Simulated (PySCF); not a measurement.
C5H7N.
SMILES with atom numbers: `[CH3:1][n:2]1[cH:3][cH:4][cH:5][cH:6]1` (hydrogens: H7, H8, H9 on C1; H10 on C3; H11 on C4; H12 on C5; H13 on C6)

The same species was optimised twice, with GFN2-xTB and with PBE0-D3(BJ)/def2-SVP (PySCF), and the same property calculations (PySCF, gas phase) were run on both structures.

```
  coordinate  GFN2-xTB  PBE0-D3(BJ)/def2-SVP  change
   C4–C5 (Å)     1.407                 1.421  +0.014
   C3–C4 (Å)     1.368                 1.379  +0.011
   C5–C6 (Å)     1.368                 1.379  +0.011
   N2–C6 (Å)     1.358                 1.368  +0.010
   N2–C3 (Å)     1.358                 1.369  +0.011
   C1–N2 (Å)     1.434                 1.439  +0.005
C3–N2–C6 (°)     108.7                 109.1    +0.4
C1–N2–C3 (°)     125.6                 125.3    -0.3
N2–C3–C4 (°)     108.7                 108.4    -0.3
N2–C6–C5 (°)     108.7                 108.4    -0.3
C1–N2–C6 (°)     125.6                 125.4    -0.2
C3–C4–C5 (°)     107.0                 107.1    +0.1
C4–C5–C6 (°)     107.0                 107.0     0.0
```

Rotational constants: A = 8909, B = 3613, C = 2613 MHz (GFN2-xTB) against A = 8726, B = 3578, C = 2580 MHz (PBE0-D3(BJ)/def2-SVP).

On the GFN2-xTB structure: HOMO (eV) -6.02 [PBE0/pcSseg-1]; LUMO (eV) 1.06 [PBE0/pcSseg-1]; dipole (D) 2.29 [PBE0/pcSseg-1]; GIAO shielding of C1 (ppm) 150.1 [PBE0/pcSseg-1]; GIAO shielding of N2 (ppm) 94.7 [PBE0/pcSseg-1]; GIAO shielding of C3/C6 (mean) (ppm) 63.2 [PBE0/pcSseg-1]; GIAO shielding of C4/C5 (mean) (ppm) 72.5 [PBE0/pcSseg-1].

**Question.** What do these properties become on the PBE0-D3(BJ)/def2-SVP structure?

**Answer.** 
```json
{"property": "HOMO (eV)", "level": "PBE0/pcSseg-1", "on GFN2-xTB": "-6.02", "on PBE0-D3(BJ)/def2-SVP": "-6.02", "change": "0.00"}
{"property": "LUMO (eV)", "level": "PBE0/pcSseg-1", "on GFN2-xTB": "1.06", "on PBE0-D3(BJ)/def2-SVP": "0.97", "change": "-0.09"}
{"property": "dipole (D)", "level": "PBE0/pcSseg-1", "on GFN2-xTB": "2.29", "on PBE0-D3(BJ)/def2-SVP": "2.28", "change": "-0.01"}
{"property": "energy, GFN2-xTB geometry as zero (kcal/mol)", "level": "PBE0/pcSseg-1", "on GFN2-xTB": "0.0", "on PBE0-D3(BJ)/def2-SVP": "-0.3", "change": "-0.3"}
{"property": "GIAO shielding of C1 (ppm)", "level": "PBE0/pcSseg-1", "on GFN2-xTB": "150.1", "on PBE0-D3(BJ)/def2-SVP": "148.3", "change": "-1.8"}
{"property": "GIAO shielding of N2 (ppm)", "level": "PBE0/pcSseg-1", "on GFN2-xTB": "94.7", "on PBE0-D3(BJ)/def2-SVP": "90.5", "change": "-4.2"}
{"property": "GIAO shielding of C3/C6 (mean) (ppm)", "level": "PBE0/pcSseg-1", "on GFN2-xTB": "63.2", "on PBE0-D3(BJ)/def2-SVP": "60.0", "change": "-3.2"}
{"property": "GIAO shielding of C4/C5 (mean) (ppm)", "level": "PBE0/pcSseg-1", "on GFN2-xTB": "72.5", "on PBE0-D3(BJ)/def2-SVP": "69.9", "change": "-2.6"}
```

The heavy atoms differ by 0.014 Å rms after alignment. Among bonds between heavy atoms C4–C5 changes most (+0.014 Å). Changes are differences of the printed values. Neither structure is proved a minimum here.

Wall times with 13 atoms in the input: PBE0/pcSseg-1 NMR shielding (2 runs), 12 to 14 s each; PBE0-D3(BJ)/def2-SVP geometry optimisation, 35 s. They ran on one thread of AMD EPYC 7B13 (where recorded). The times give a sense of scale, and aren't a controlled comparison. Some hosts were shared with other jobs.
